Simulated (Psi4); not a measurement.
**BH2Cl (SMILES BCl): PBE/def2-TZVP**

What is the vertical singlet–triplet gap of BH2Cl at PBE/def2-TZVP? The job is set up through a QCSchema input.

The calculation is run with Psi4 1.11.

## (1) The system as given

BH2Cl: 4 atoms, total charge 0, spin state singlet. SMILES: `BCl`. The shape is that of a PBE0-D4/def2-TZVP optimisation.

Bond lengths: B1–Cl2 1.733 Å, B1–H3 1.190 Å, B1–H4 1.190 Å. Angles: Cl2–B1–H3 118.1°, Cl2–B1–H4 118.1°, H3–B1–H4 123.7°.

## (2) The energy at PBE/def2-TZVP

The input, input.json:

```json
{
  "schema_name": "qcschema_input",
  "schema_version": 1,
  "molecule": {
    "schema_name": "qcschema_molecule",
    "schema_version": 2,
    "symbols": ["B", "Cl", "H", "H"],
    "geometry": [-0.22053104, 0.04100706, -0.14229638, 2.57947616, -0.74700874, 1.36287048, -2.09041504, -1.05730177, 0.45429016, -0.16365028, 1.64935296, -1.7132257],
    "molecular_charge": 0,
    "molecular_multiplicity": 1,
    "fix_symmetry": "c1"
  },
  "driver": "energy",
  "model": {
    "method": "pbe",
    "basis": "def2-TZVP"
  },
  "keywords": {
    "puream": true,
    "e_convergence": 1e-09,
    "d_convergence": 1e-08,
    "scf_type": "pk",
    "dft_radial_points": 99,
    "dft_spherical_points": 590
  }
}
```

Command:

```sh
$ psi4 --qcschema input.json -n 1 --memory 1600MB
```

stdout (excerpt; [...] marks lines left out):

```text
[...]
  Running in c1 symmetry.
[...]
  Nuclear repulsion =   37.783015980830257
[...]
  Multiplicity = 1
[...]
  Nalpha       = 12
  Nbeta        = 12
[...]
    Number of basis functions: 80
[...]
   @RKS iter   1:  -485.89020624402070   -1.76513e-01   6.47200e-03 ADIIS/DIIS
[...]
   @RKS iter  10:  -486.04814223433408   -1.42109e-12   1.24235e-09 DIIS
[...]
    Orbital Energies [Eh]
    ---------------------
    Doubly Occupied:
       1A   -100.673355     2A     -9.188872     3A     -7.008593
       4A     -7.005700     5A     -7.001506     6A     -6.558453
       7A     -0.778508     8A     -0.471163     9A     -0.362747
      10A     -0.360438    11A     -0.325845    12A     -0.266992
[...]
  @RKS Final Energy:  -486.04814223433408
   => Energetics <=
    Nuclear Repulsion Energy =             37.7830159808302568
    One-Electron Energy =                -744.4198713680024184
    Two-Electron Energy =                 253.3884069025037320
    DFT Exchange-Correlation Energy =     -32.7996937496656287
    Empirical Dispersion Energy =           0.0000000000000000
    VV10 Nonlocal Energy =                  0.0000000000000000
    Total Energy =                       -486.0481422343340796
[...]
 Multipole Moments:
 ------------------------------------------------------------------------------------
     Multipole            Electronic (a.u.)      Nuclear  (a.u.)        Total (a.u.)
 ------------------------------------------------------------------------------------
 L = 1.  Multiply by 2.5417464519 to convert [e a0] to [Debye]
 Dipole X            :          2.1378520           -2.2620037           -0.1241517
 Dipole Y            :         -0.6015259            0.6365030            0.0349772
 Dipole Z            :          1.1490536           -1.2158337           -0.0667801
 Magnitude           :                                                    0.1452468
[...]
```

The result, in JSON:

```text
{
 "driver": "energy",
 "model": {
  "method": "pbe",
  "basis": "def2-TZVP"
 },
 "success": true,
 "return_result": -486.0481422343341,
 "properties": {
  "calcinfo_nbasis": 80,
  "calcinfo_nmo": 80,
  "calcinfo_nalpha": 12,
  "calcinfo_nbeta": 12,
  "calcinfo_natom": 4,
  "nuclear_repulsion_energy": 37.78301598083026,
  "return_energy": -486.0481422343341,
  "scf_one_electron_energy": -744.4198713680024,
  "scf_two_electron_energy": 253.38840690250373,
  "scf_xc_energy": -32.79969374966563,
  "scf_dipole_moment": [-0.1241516994295484, 0.03497716282051544, -0.06678010837379511],
  "scf_total_energy": -486.0481422343341,
  "scf_iterations": 10
 }
}
```

Run time: 6.6 s. Hardware: 1 thread of Intel Xeon 6975P-C (Granite Rapids), shared host; peak memory 0.76 GiB.

## (3) The triplet: energy and gradient at UPBE/def2-TZVP

The input, bclh2.json:

```json
{
  "schema_name": "qcschema_input",
  "schema_version": 1,
  "molecule": {
    "schema_name": "qcschema_molecule",
    "schema_version": 2,
    "symbols": ["B", "Cl", "H", "H"],
    "geometry": [-0.22053104, 0.04100706, -0.14229638, 2.57947616, -0.74700874, 1.36287048, -2.09041504, -1.05730177, 0.45429016, -0.16365028, 1.64935296, -1.7132257],
    "molecular_charge": 0,
    "molecular_multiplicity": 3,
    "fix_symmetry": "c1",
    "fix_com": true,
    "fix_orientation": true
  },
  "driver": "gradient",
  "model": {
    "method": "pbe",
    "basis": "def2-TZVP"
  },
  "keywords": {
    "reference": "uks",
    "puream": true,
    "e_convergence": 1e-09,
    "d_convergence": 1e-08,
    "scf_type": "pk",
    "dft_radial_points": 99,
    "dft_spherical_points": 590,
    "maxiter": 200,
    "scf_properties": ["QUADRUPOLE", "LOWDIN_CHARGES", "MAYER_INDICES"]
  }
}
```

Command:

```sh
$ psi4 --qcschema bclh2.json -n 1 --memory 1600MB
```

stdout (excerpt; [...] marks lines left out):

```text
[...]
  Running in c1 symmetry.
[...]
  Nuclear repulsion =   37.783015980830257
[...]
  Multiplicity = 3
[...]
  Nalpha       = 13
  Nbeta        = 11
[...]
    Number of basis functions: 80
[...]
   @UKS iter   1:  -485.53348245642223    1.80211e-01   9.00873e-03 DIIS/ADIIS
[...]
   @UKS iter  12:  -485.89245728109893   -5.24665e-11   7.40800e-09 DIIS
[...]
   @S^2 Observed:                2.003322224E+00
[...]
  @UKS Final Energy:  -485.89245728109893
   => Energetics <=
    Nuclear Repulsion Energy =             37.7830159808302568
    One-Electron Energy =                -743.7419129317738680
    Two-Electron Energy =                 252.8146309526495088
    DFT Exchange-Correlation Energy =     -32.7481912828048038
    Empirical Dispersion Energy =           0.0000000000000000
    VV10 Nonlocal Energy =                  0.0000000000000000
    Total Energy =                       -485.8924572810989275
[...]
 Multipole Moments:
 ------------------------------------------------------------------------------------
     Multipole            Electronic (a.u.)      Nuclear  (a.u.)        Total (a.u.)
 ------------------------------------------------------------------------------------
 L = 1.  Multiply by 2.5417464519 to convert [e a0] to [Debye]
 Dipole X            :        -40.2585502           40.4943742            0.2358240
 Dipole Y            :         11.8356479          -11.9020621           -0.0664141
 Dipole Z            :        -21.0715546           21.1983807            0.1268262
 Magnitude           :                                                    0.2758780
 L = 2.  Multiply by 1.3450342976 to convert [e a0^2] to [Debye ang]
 Quadrupole XX       :       -131.4535136          117.7526396          -13.7008740
 Quadrupole XY       :         31.2203690          -30.8620852            0.3582838
[...]
  -Total Gradient:
     Atom            X                  Y                   Z
    ------   -----------------  -----------------  -----------------
       1       -0.017849401350     0.005047959965    -0.009617925077
       2       -0.006727099853     0.001894471496    -0.003617590828
       3        0.018113408220     0.004726109219     0.000050604998
       4        0.006464147737    -0.011668838436     0.013185479254
[...]
```

The result, in JSON:

```text
{
 "driver": "gradient",
 "model": {
  "method": "pbe",
  "basis": "def2-TZVP"
 },
 "success": true,
 "return_result": [-0.01784940134956041, 0.005047959965149, -0.009617925077064111, -0.006727099853170021, 0.001894471495783541, -0.003617590827998049, 0.01811340821976329, 0.0047261092189198745, 5.0604998174726135e-05, 0.006464147737443074, -0.011668838436061535, 0.013185479254412505],
 "properties": {
  "calcinfo_nbasis": 80,
  "calcinfo_nmo": 80,
  "calcinfo_nalpha": 13,
  "calcinfo_nbeta": 11,
  "calcinfo_natom": 4,
  "nuclear_repulsion_energy": 37.78301598083026,
  "return_energy": -485.8924572810989,
  "return_gradient": [-0.01784940134956041, 0.005047959965149, -0.009617925077064111, -0.006727099853170021, 0.001894471495783541, -0.003617590827998049, 0.01811340821976329, 0.0047261092189198745, 5.0604998174726135e-05, 0.006464147737443074, -0.011668838436061535, 0.013185479254412505],
  "scf_one_electron_energy": -743.7419129317739,
  "scf_two_electron_energy": 252.8146309526495,
  "scf_xc_energy": -32.748191282804804,
  "scf_dipole_moment": [0.23582400889399935, -0.06641414526174572, 0.12682616936977098],
  "scf_total_energy": -485.8924572810989,
  "scf_total_gradient": [-0.01784940134956041, 0.005047959965149, -0.009617925077064111, -0.006727099853170021, 0.001894471495783541, -0.003617590827998049, 0.01811340821976329, 0.0047261092189198745, 5.0604998174726135e-05, 0.006464147737443074, -0.011668838436061535, 0.013185479254412505],
  "scf_iterations": 12
 }
}
```

Run time: 14 s. Hardware: 1 thread of Intel Xeon 6975P-C (Granite Rapids), shared host; peak memory 0.76 GiB.

## (4) Summary of results

Level: PBE/def2-TZVP.

```
                                        quantity          value
                           singlet: total energy  -486.04814 Eh
                          singlet: dipole moment         0.37 D
                            singlet: HOMO energy       -7.27 eV
                            singlet: LUMO energy       -2.83 eV
                          singlet: HOMO–LUMO gap        4.43 eV
                           triplet: total energy  -485.89246 Eh
                          triplet: dipole moment         0.70 D
     triplet: HOMO energy (highest over α and β)       -3.31 eV
                                   triplet: ⟨S²⟩          2.003
               triplet: largest force on an atom     1.074 eV/Å
vertical energy of the triplet above the singlet       4.236 eV
```

At this shape the triplet lies 4.24 eV (98 kcal/mol) above the singlet.
